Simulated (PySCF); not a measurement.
Spectrum to structure. Method: PySCF 2.14.0, density-fitted response routines, TDDFT PBE0/def2-SVPD, vertical, gas phase, core orbitals frozen in the response. Geometries: GFN2-xTB, one conformer each.

```csv
state,E (eV),f
S1,5.43,0.0019
S2,6.71,0.040
S3,7.77,0.012
S4,8.02,0.0008
S5,8.03,0.028
S6,8.51,0.173
S7,8.61,0.239
S8,8.77,0.0001
```

Triplets computed (Tamm–Dancoff): 4.60, 5.25, 6.53 eV.

Task: Which candidate is it? All have the formula C3H7N.
A. `C=CCN`
B. `CC(C)=N`
C. `C(N=C)C`
D. `NC1CC1`

Result: B. Its S1 lies at 5.43 eV; the nearest of the others has S1 at 5.92 eV. S1 is HOMO→LUMO (99%). Löwdin shares by element: HOMO nitrogen 62%, carbon 20% or more, hydrogen 8% or more; LUMO carbon 47%, nitrogen 34% (atoms not listed hold the other 19%). At the same level the other candidates give, for their lowest levels:
- `C=CCN`: 5.92 eV (f 0.017); 6.63 eV (f 0.010); 7.35 eV (f 0.059); 7.42 eV (f 0.171); 7.58 eV (f 0.032); T1 4.46 eV; HOMO -6.97, LUMO 0.22 eV
- `NC1CC1`: 6.02 eV (f 0.022); 6.69 eV (f 0.006); 6.88 eV (f 0.005); 7.12 eV (f 0.007); 7.85 eV (f 0.017); T1 5.77 eV; HOMO -6.45, LUMO 0.91 eV
- `C=NCC`: 4.90 eV (f 0.001); 7.05 eV (f 0.035); 7.60 eV (f 0.011); 7.85 eV (f 0.246); 8.01 eV (f 0.029); T1 4.04 eV; HOMO -7.21, LUMO -0.26 eV

Run times: 4 timed runs behind this (TDDFT PBE0/def2-SVPD; inputs of 11 atoms) took 8 to 18 s of wall time each, on one thread of Arm Neoverse N1 (where recorded). Some hosts were shared, so the times are rough.
